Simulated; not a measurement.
Input file for the program: FCI/def2-SVP on Na2, a point of a bond scan (R = 3.667 Å).

Input:
```yaml
crystal:
  periodic: [false, false, false]
  atoms:
    - {symbol: Na, position_ang: [-0.00000000, -0.00000000, -1.52777963]}
    - {symbol: Na, position_ang: [0.00000000, 0.00000000, 2.13889148]}
basis:
  gaussian:
    orbitals: def2-SVP
magnetization: {spin_polarized: false}
correlation: {method: fci, electrons: outside_noble_gas}
```

Q: Give the final energy of this run.

A: -323.6076 hartree.
